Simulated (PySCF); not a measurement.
# BOF (fluoro(oxo)borane) at B2PLYP/STO-3G

What is the vertical singlet–triplet gap of BOF (fluoro(oxo)borane) at B2PLYP/STO-3G? The job is set up through a Python script.

The calculation is run with PySCF 2.14.0.

11 further runs of the same task are left out: 5 that didn't finish, 6 set aside as unsound or not needed.

### Step 1. The molecule

The species is BOF (3 atoms), meant as a singlet with charge 0. As SMILES, `O=BF`. The shape is that of a PBE0-D4/def2-TZVP optimisation.

Bond lengths: O1–B2 1.206 Å, B2–F3 1.282 Å. Angles: O1–B2–F3 180.0°.

### Step 2. A single-point energy at B2PLYP/STO-3G

input.py reads:

```python
from pyscf import gto, dft, mp

molecule = gto.M(
    atom='''
O      1.857790    -1.067884     0.906880
B      0.038361    -0.021921     0.018708
F     -1.896151     1.089994    -0.925588
''',
    spin=0,
    unit='bohr',
    max_memory=1860,
    charge=0,
    verbose=4,
    basis='sto-3g',
)

mf = dft.RKS(molecule)
mf.xc = '0.53*HF + 0.47*B88, 0.73*LYP'
mf.grids.level = 5
mf.conv_tol = 1e-10
mf.kernel()
if not mf.converged:
    mf = mf.newton().run(mf.mo_coeff, mf.mo_occ)

pt = mp.MP2(mf, frozen=3).run()
etot = mf.e_tot + 0.27 * pt.e_corr
print('PT2 part  %.8f' % (0.27 * pt.e_corr))
print(f'total energy: {etot:.8f} hartree')
```

Command:

```
$ OMP_NUM_THREADS=1 python input.py
```

The program printed:

```text
PySCF version 2.14.0

[INPUT] num. atoms = 3
[INPUT] num. electrons = 22
[INPUT] charge = 0
[INPUT] spin (= nelec alpha-beta = 2S) = 0
[INPUT] symmetry False subgroup None
[INPUT] Mole.unit = bohr
[INPUT] Symbol           X                Y                Z      unit          X                Y                Z       unit  Magmom
[INPUT]  1 O      0.983100130675  -0.565099876706   0.479900229039 AA    1.857790000000  -1.067884000000   0.906880000000 Bohr   0.0
[INPUT]  2 B      0.020299766988  -0.011600093641   0.009899847262 AA    0.038361000000  -0.021921000000   0.018708000000 Bohr   0.0
[INPUT]  3 F     -1.003399897663   0.576799984840  -0.489800076301 AA   -1.896151000000   1.089994000000  -0.925588000000 Bohr   0.0

nuclear repulsion = 51.4389485189899
number of shells = 9
number of NR pGTOs = 45
number of NR cGTOs = 15
basis = sto-3g
ecp = {}

[... 53 lines left out ...]
converged SCF energy = -196.909351252934
[... 1 line left out ...]
******** <class 'pyscf.mp.mp2.RMP2'> ********
nocc = 8, nmo = 12
frozen orbitals 3
E(RMP2) = -197.108076269127  E_corr = -0.198725016193546
E(SCS-RMP2) = -197.102452551604  E_corr = -0.193101298670117
E_corr(same-spin) = -0.0523485239563136
E_corr(oppo-spin) = -0.146376492237232
PT2 part  -0.05365575
total energy: -196.96300701 hartree
```

It took 2.6 s on 1 thread of Intel Xeon Platinum 8259CL at 2.50GHz (Skylake/Cascade Lake), shared host; peak memory 0.18 GiB.

### Step 3. The triplet at the same level

mol.xyz reads:

```xyz
3
BFO
O      0.983100    -0.565100     0.479900
B      0.020300    -0.011600     0.009900
F     -1.003400     0.576800    -0.489800
```

input.py reads:

```python
from pyscf import gto, dft, mp

mol = gto.M(
    atom='mol.xyz',
    verbose=3,
    max_memory=1860,
    spin=2,
    basis='sto-3g',
)

myscf = dft.UKS(mol, xc='0.53*HF + 0.47*B88, 0.73*LYP')
myscf.conv_tol = 1e-10
myscf.grids.level = 5
myscf.kernel()
if not myscf.converged:
    myscf = myscf.newton().run(myscf.mo_coeff, myscf.mo_occ)

pt = mp.MP2(myscf, frozen=3).run()
e_tot = myscf.e_tot + 0.27 * pt.e_corr
print('PT2 part  %.8f' % (0.27 * pt.e_corr))
print('Final energy', e_tot)
```

Command:

```
$ OMP_NUM_THREADS=1 python input.py
```

The program printed:

```text
WARN: HOMO 0.165443666903724 >= LUMO -0.436541896216652

WARN: HOMO 0.105761947911866 >= LUMO -0.00283591271200367

WARN: HOMO 0.101872626737159 >= LUMO -0.0136916952474724

WARN: HOMO 0.106434303356214 >= LUMO -0.0253862630217654

WARN: HOMO 0.105625210952843 >= LUMO -0.0194038611286351

WARN: HOMO 0.105618051408537 >= LUMO -0.0193657019648781

WARN: HOMO 0.104764501881 >= LUMO -0.0194342004601924

WARN: HOMO 0.105815925612159 >= LUMO -0.0192273055558727

WARN: HOMO 0.105988021594497 >= LUMO -0.0192258088652626

WARN: HOMO 0.10580759578002 >= LUMO -0.0192000952713982

WARN: HOMO 0.105839342460356 >= LUMO -0.0191842547374161

WARN: HOMO 0.105853534511898 >= LUMO -0.0191702436013375

WARN: HOMO 0.105850047237778 >= LUMO -0.0191679964952871

WARN: HOMO 0.105850856762294 >= LUMO -0.0191668642556717

WARN: HOMO 0.105850948274314 >= LUMO -0.0191675661560946

WARN: HOMO 0.105850700946975 >= LUMO -0.0191673304226592

converged SCF energy = -196.530900080793  <S^2> = 2.0075772  2S+1 = 3.0050472
E(UMP2) = -196.677295411688  E_corr = -0.146395330894799
E(SCS-UMP2) = -196.671754093173  E_corr = -0.14085401237969
PT2 part  -0.03952674
Final energy -196.57042682013468
```

Wall time 5.7 s (1 thread of Intel Xeon Platinum 8259CL at 2.50GHz (Skylake/Cascade Lake), shared host); peak memory 0.19 GiB.

### Step 4. Summary of results

At B2PLYP/STO-3G, 3 core orbitals frozen:

| quantity | value |
| --- | --- |
| singlet: total energy | -196.96301 Eh |
| singlet: dipole moment (SCF part) | 1.52 D |
| singlet: HOMO energy (SCF part's orbitals) | -8.02 eV |
| singlet: LUMO energy (SCF part's orbitals) | 7.47 eV |
| singlet: HOMO–LUMO gap (SCF part's orbitals) | 15.49 eV |
| triplet: total energy | -196.57043 Eh |
| triplet: dipole moment (SCF part) | 0.10 D |
| triplet: ⟨S²⟩ | 2.008 |
| vertical energy of the triplet above the singlet | 10.683 eV |

What this shows: At this shape the triplet lies 10.68 eV (246 kcal/mol) above the singlet. In a minimal basis such a difference can be off by several eV, whatever the method.
